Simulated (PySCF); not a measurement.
Several structures and their simulated spectra, in scrambled order.

A. `C#CC1=C(F)C(=O)CC[C@H]1F`
B. SMILES C#Cc1c[nH]cc1Cl
C. SMILES c1ccccc1
D. `InChI=1S/C5H6F4O2/c6-2-1-10-3(2)4(7)11-5(8)9/h2-5H,1H2/t2-,3-,4-/m1/s1`

Spectrum 1. 1H NMR (400 MHz, computed): δ 7.66 (s, 6H). 13C{1H} NMR (computed): δ 133.9 (CH).

Spectrum 2. 1H NMR (400 MHz, computed): δ 6.86 (m, 1H), 6.11 (m, 1H), 5.60 (m, 1H), 5.25 (m, 1H), 4.99 (m, 1H), 4.80 (m, 1H). 13C{1H} NMR (computed): δ 122.4 (CH), 114.9 (CH), 93.2 (CH), 90.3 (CH), 79.2 (CH2).

Spectrum 3. 1H NMR (400 MHz, computed): δ 7.53 (br s, 1H), 6.87 (m, 1H), 6.54 (m, 1H), 2.77 (s, 1H). 13C{1H} NMR (computed): δ 129.8 (C), 126.3 (CH), 119.1 (CH), 110.8 (C), 89.7 (CH), 79.8 (C).

Spectrum 4. 1H NMR (400 MHz, computed): δ 5.39 (m, 1H), 3.94 (s, 1H), 3.16 (m, 1H), 2.54 (m, 1H), 2.36 (m, 1H), 1.96 (m, 1H). 13C{1H} NMR (computed): δ 194.4 (C), 170.9 (C), 121.7 (C), 109.7 (CH), 92.4 (CH), 81.8 (C), 37.7 (CH2), 33.9 (CH2).

One conformer, non-relativistic, rapidly exchanging positions averaged, gas phase. Geometry from GFN2-xTB; GIAO PBE0/pcSseg-1 shieldings; couplings computed with B3LYP/pcJ-1 (spin–dipole term left out of most H,H and C,H couplings); PySCF.

Referencing at the same level of theory: 1H (σ = 31.72 ppm) and 13C (σ = 186.93 ppm) against TMS. Multiplet labels drop J under 1 Hz and among equivalent protons, and merge close values. Unscaled 3J(H,H) run several per cent high. Splittings of carbon signals by F and P are missing where no couplings were computed. Where no couplings were computed, multiplicities follow the n + 1 count of equivalent neighbours, and m marks all less simple cases (inequivalent or close neighbours, rings, F or P nearby). Shifts are as computed. Against solution values, carbons near 30 ppm lie about +3 ppm off and those near 130 ppm about +5 ppm; carbons on Cl a further +6 ppm. Of 1211 compounds with measured shifts, 218 miss one by over three times the rms of a fit or turn the order of signals round; such compounds aren't used in these exercises. Carbons bonded to Cl come out too deshielded. OH and NH positions are gas-phase values without hydrogen bonding to other molecules.

**Question.** Which spectrum belongs to which compound?

**Answer.** 1–C, 2–D, 3–B, 4–A.

- Spectrum 1 (C): a single 13C signal, at 133.9 ppm (aromatic CH); δH 7.66 is the hydrogen on an aromatic CH.
- Spectrum 2 (D): 5 13C signals; δC 122.4 is an sp3 CH bonded to 2 F and O; δC 114.9 is an sp3 CH bonded to F and O.
- Spectrum 3 (B): 6 13C signals; δC 89.7 is a terminal alkyne carbon; δC 79.8 is an alkyne carbon.
- Spectrum 4 (A): 8 13C signals; δC 194.4 is a ketone carbonyl carbon; δC 92.4 is an allylic sp3 CH bonded to F.

Wall time of the runs: PBE0/pcSseg-1 NMR shielding (4 runs, 12 to 17 atoms), 16 to 76 s each; B3LYP/pcJ-1 indirect spin-spin coupling (12 atoms), 37 s. They ran on one thread of Arm Neoverse V1 (where recorded). Each time covers all that its run computed. Some hosts were shared with other jobs, which can slow a run.
